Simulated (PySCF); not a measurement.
Donors bound to Ga(H)3. Isolated molecules, 0 K electronic values unless said otherwise. One relaxed conformer stands for each flexible species; it need not be the lowest. Strings in code marks are SMILES.

All values below come from PBE0-D3(BJ)/def2-TZVP // PBE0-D3(BJ)/def2-SVP (PySCF 2.14.0). Excitations are Tamm–Dancoff values on a coarser integration grid. The basis has no diffuse functions, so Rydberg states are missing or too high.

| species | T1 excitation (TDA) (eV) | dipole moment (D) |
|---|---|---|
| free Lewis acid (`[GaH3]`) | – | 0.00 |
| adduct with NH3 | 5.79 | 5.12 |
| adduct with H2O ([Ga(H)3(H2O)]) | 5.47 | – |
| adduct with N(CH3)3 ([Ga(H)3(N(CH3)3)]) | 6.20 | 4.66 |
| adduct with CO | – | ___ |
| adduct with NCH | – | 5.92 |
| free base H2S | – | 1.16 |
| free base S(CH3)2 | 4.93 | ___ |

Q: What belongs in the gaps?

A: 
- adduct with CO, dipole moment (D): 1.87
- free base S(CH3)2, dipole moment (D): 1.58
